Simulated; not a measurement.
System: fcc Rh. Method: PBEsol (PAW).

Numerical settings: plane-wave cutoff 520 eV, 18×18×18 k mesh, Fermi–Dirac smearing 0.1 eV, perturbation theory, force constants from a 6×6×6 q mesh, no spin polarisation, scalar-relativistic PAW data made under PBE.

Quasi-harmonic results against temperature at zero pressure (zero-point motion included, B isothermal):

| T (K) | a (Å) | linear α (10⁻⁶/K) | B (GPa) | C_P (J/K per mol of atoms) | Grüneisen γ |
|---|---|---|---|---|---|
| 100 | 3.7842 | 4.73 | 291.2 | 15.12 | 2.24 |
| 300 | 3.7895 | 8.04 | 283.1 | 24.74 | 2.30 |
| 500 | 3.7959 | 8.85 | 274.1 | 26.73 | 2.31 |
| 600 | 3.7994 | 9.18 | 269.4 | 27.46 | 2.32 |
| 700 | 3.8029 | 9.50 | 264.6 | 28.15 | 2.32 |
| 800 | 3.8066 | 9.83 | 259.7 | 28.85 | 2.32 |
| 900 | 3.8104 | 10.17 | 254.6 | 29.56 | 2.33 |

The crystal is taken as a harmonic solid at every temperature: melting, phase changes and anharmonicity beyond the change of volume are not seen. The electrons' thermal share is included, which is why the heat capacity at constant volume also rises above 3R when hot.
